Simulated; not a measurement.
# SiH₄O (triplet): trial inputs and their diagnosis at distance Si1–H5 along a hydrogen transfer = 1.959 Å

1 input is run for SiH₄O (triplet) as typed; the log has to tell whether the result can be used and what must change.

Program: an electronic-structure code, Gaussian basis. Level of theory: the settings change from run to run. These are calculated values, not measurements.

10 further runs of the same task are left out: 10 that didn't finish.

## (1) The system

The geometry derives from fragments relaxed apart (PBE0/def2-TZVP) and kept rigid, so it is no stationary point. A hydrogen atom is moved between rigid fragments.

6 atoms, charge 0, spin multiplicity 3.

Atoms are counted from 1 here; the program's logs count them from 0.

Bond lengths: Si1–H2 1.485 Å, Si1–H3 1.485 Å, Si1–H4 1.485 Å, H5–O6 1.180 Å. Angles: H2–Si1–H3 109.5°, H2–Si1–H4 109.5°, H3–Si1–H4 109.5°.

Coordinates:

| atom | x (Å) | y (Å) | z (Å) |
| --- | --- | --- | --- |
| Si1 | -1.05370 | 0.00000 | 0.00000 |
| H2 | -1.54857 | 1.39971 | 0.00000 |
| H3 | -1.54857 | -0.69985 | 1.21218 |
| H4 | -1.54857 | -0.69985 | -1.21218 |
| H5 | 0.90531 | 0.00000 | 0.00000 |
| O6 | 2.08530 | 0.00000 | 0.00000 |

## (2) Attempt 1

File in.yaml:

```yaml
crystal:
  periodic: [false, false, false]
  atoms:
    - {symbol: Si, position_ang: [-1.053695, 0.000000, 0.000000]}
    - {symbol: H, position_ang: [-1.548567, 1.399708, 0.000000]}
    - {symbol: H, position_ang: [-1.548566, -0.699854, 1.212183]}
    - {symbol: H, position_ang: [-1.548567, -0.699854, -1.212183]}
    - {symbol: H, position_ang: [0.905305, 0.000000, 0.000000]}
    - {symbol: O, position_ang: [2.085305, 0.000000, 0.000000]}
basis:
  gaussian: {orbitals: 6-31G}
magnetization: {spin_polarized: false, initial_magnetization: 2}
correlation: {method: sc_nevpt2, electrons: all, active_space: {window: {electrons: 4, orbitals: 4}, places: [1, 2]}}
```

Command:

```
dft run in.yaml --threads 1 --pin off --events-out ev --progress --plain --max-ram 2393MiB
```

Log:

```text
Error: invalid value for `correlation.active_space`: name one of window, places and ras
```

Run time: 0.03 s. Hardware: 1 thread of Arm Neoverse V2, shared host.

**Diagnosis.** The run was refused. The active space is defined twice. To mend it, keep one definition.

## (3) How the runs ended

| attempt | level | ended | cause | time |
| --- | --- | --- | --- | --- |
| 1 | NEVPT2(4,4)/6-31G | refused | the active space is defined twice | 0.03 s |

1 refused.
